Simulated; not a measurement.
# fcc Ag: surface energy of the (211) face by level of theory

No measured value is used here.

```
level (code)     value (J/m²)
---------------  ------------
PBE             0.85
PBEsol          1.15
r²SCAN          1.04
```

Computed faces are unreconstructed. Each level is taken at its own relaxed cell. The program's density-functional and Hartree–Fock values are scalar-relativistic unless marked +SOC, with PAW data made under PBE.

The program is a code for electronic structure.
